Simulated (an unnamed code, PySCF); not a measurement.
Wanted: the gas-phase enthalpy of formation of C=CC(=C)C[SiH3] at 298 K. Reaction (SMILES): C=CC(=C)C[SiH3] [2-methylidenebut-3-enylsilane] + 4 C (CH4) -> 2 C=C (C2H4) [ethene] + 2 CC (C2H6) [ethane] + C[SiH3] [methylsilane]; bond separation energy.

Geometries: B3LYP-D3(BJ)/def2-TZVP minima from the unnamed code, one conformer each, not searched for the lowest. Correlated levels leave the core frozen unless marked. UHF or UKS for open shells. No spin-orbit coupling. No relativistic terms. CBS(X,Y): correlation extrapolated as X^-3; Hartree-Fock from the larger set. The bracket is a focal-point correction in the basis named. Unstable Hartree-Fock reference: C=CC(=C)C[SiH3]. Thermal terms are rigid-rotor harmonic-oscillator values from B3LYP-D3(BJ) frequencies (unnamed code or PySCF) at 298.15 K and 1 atm. 1 Eh = 627.5095 kcal/mol. PBE is always shown; the other two functionals were drawn at random. The atomisation route leaves out scalar relativity and anharmonic zero-point terms, the atoms' spin-orbit terms, and in the frozen-core level the core correlation. Atomic data: G2/97 table in ASE, which holds older values for B and Si.

Tabulated enthalpies of formation of the partners: C (CH4) -17.8 kcal/mol, ATcT 1.112; C=C (C2H4) 12.6 kcal/mol, ATcT 1.112; CC (C2H6) -20.0 kcal/mol, ATcT 1.112; C[SiH3] -7.0 kcal/mol, G2/97 table. G2/97 and CRC values are older and not checked against later work.

```tsv
level	computed ΔH of the reaction (kcal/mol)	ΔHf by atomisation and measured atoms (kcal/mol)
PBE/def2-TZVPD (unnamed code)	19.5	11.3
B3LYP-D3(BJ)/def2-TZVPD (unnamed code + dftd3)	21.1	25.5
wB97X-V/def2-TZVPD (unnamed code)	18.3	29.6
RI-MP2/CBS(cc-pV(T+d)Z,cc-pV(Q+d)Z)+[CCSD(T)-MP2]/cc-pV(T+d)Z (unnamed code)	19.8	29.8
```

Derive ΔHf from the reaction at each level, and compare how far the levels part by the two routes.


The partners sum to 49.4 kcal/mol (products minus other reactants), so ΔHf = (49.4 - ΔH):
- PBE/def2-TZVPD: 29.9
- B3LYP-D3(BJ)/def2-TZVPD: 28.3
- wB97X-V/def2-TZVPD: 31.1
- RI-MP2/CBS(cc-pV(T+d)Z,cc-pV(Q+d)Z)+[CCSD(T)-MP2]/cc-pV(T+d)Z: 29.6
All levels span 2.8 kcal/mol by the reaction and 18.5 by atomisation; without PBE they span 2.8 and 4.3. The target has no sound value in the tables used.
